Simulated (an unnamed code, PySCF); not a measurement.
Stretching the O1–H2 bond in H2O (SMILES O) (multiplicity 1 held, fragments rigid). Energies count from the point at 0.963 Å.
Geometry at that point (charge 0, multiplicity 1):
```xyz
3

O     -0.0006     0.1169     0.0000
H     -0.7628    -0.4711     0.0000
H      0.7672    -0.4639     0.0000
```

Unrestricted levels (U-) break spin symmetry where that is lower. Active spaces are followed from a long bond inwards. Levels need not reach the same state.

Cores are frozen in the correlated methods. Rows in 3-21G, 6-31G* carry no dispersion term and start afresh at each structure (6-31G* with six Cartesian d functions). MP2/6-31G* freezes PySCF's default core.

The values were computed with the unnamed code (Gaussian orbitals); PySCF for 3-21G rows, 6-31G* rows.

Other levels give for the energy at R = 3.081 Å: U-PBE/cc-pVTZ 122.05; U-B3LYP/cc-pVTZ 120.75; U-wB97X-V/cc-pVTZ 121.44; FIC-MRCISD+Q on CASSCF(2,2)/cc-pVTZ 120.58 kcal/mol.

Common cheap choices:

| level | energy at R = 3.081 Å (kcal/mol) |
|---|---|
| R-HF/3-21G | 224.82 |
| R-HF/6-31G* | 223.19 |
| U-HF/6-31G* | 81.32 |
| R-B3LYP/6-31G* | 165.39 |
| R-MP2/6-31G* | 131.07 |

Doubts at one or more of the structures used: a restricted determinant that unrestricted orbitals would lower (R-HF/3-21G, R-HF/6-31G*, R-B3LYP/6-31G*, R-MP2/6-31G*); a spin-contaminated determinant (U-HF/6-31G*, U-PBE/cc-pVTZ, U-B3LYP/cc-pVTZ, U-wB97X-V/cc-pVTZ).

The unnamed code is a program for electronic structure.
